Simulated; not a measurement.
Born–Oppenheimer molecular dynamics of H$_{4}$N$_{2}$Si (7 atoms, charge 0, multiplicity 1). It starts from a relaxed structure.

These are results of UKS PBE0-D4/def2-SVP, not measurements.

- ensemble: NVE (velocity Verlet)
- time step: 1 fs
- steps asked: 150
- starting velocities drawn for: 300 K
- seed: 187777

First frame:

```xyz
7
Properties=species:S:1:pos:R:3
N -1.226 0.319 -0.356
Si -0.182 -1.056 -0.431
N 1.232 -0.402 0.317
H -2.166 0.271 -0.731
H -1.030 1.234 0.040
H 1.373 0.539 0.674
H 2.060 -0.973 0.441
```

(1) What does the run give?

(2) What happens to the structure?

(3) How do temperature and energy run in time?

## Answers

(1) All steps were run.

| Property | Result |
| --- | --- |
| steps done | 150 |
| time covered | 150 fs |
| mean temperature over the second half | 150 K |
| spread of the potential energy over the second half | 3.1 meV per atom |
| mean potential energy of the second half above the start | 14.3 meV per atom |

The conserved energy stayed within 0.84 meV per atom of its start (net change 0.3 meV per atom), so the integration is sound. The temperature averaged 0.50 of the 300 K drawn at the start: a run that starts near a minimum puts about half its kinetic energy into the potential. A run of 0.15 ps of so small a system gives no equilibrium averages.

(2) The same pairs are bonded in the first frame and the last. Pairs count as bonded within 1.25 times the sum of covalent radii (0.12 Å more for H–H). The details hang on the random start.

(3) 
```csv
time (fs),T (K),potential energy less start (eV),conserved less start (meV/atom)
0.0,300,0.000,0.00
5.0,218,0.054,0.14
10.0,139,0.107,0.39
15.0,109,0.127,0.58
20.0,100,0.134,0.74
25.0,56,0.163,0.76
30.0,75,0.149,0.51
35.0,177,0.082,0.29
40.0,205,0.064,0.28
45.0,195,0.070,0.24
50.0,174,0.084,0.43
55.0,196,0.071,0.56
60.0,137,0.110,0.59
65.0,103,0.130,0.47
70.0,121,0.118,0.41
75.0,172,0.084,0.23
80.0,163,0.090,0.24
85.0,138,0.108,0.48
90.0,161,0.094,0.58
95.0,145,0.105,0.68
100.0,104,0.132,0.71
105.0,111,0.126,0.53
110.0,196,0.068,0.13
115.0,198,0.067,0.13
120.0,178,0.080,0.20
125.0,178,0.080,0.28
130.0,179,0.083,0.61
135.0,109,0.130,0.83
140.0,63,0.159,0.75
145.0,124,0.117,0.48
150.0,169,0.087,0.30
```

Run time: 5.8 min on 1 thread of Arm Neoverse V2 (shared host), peak memory 0.15 GiB.
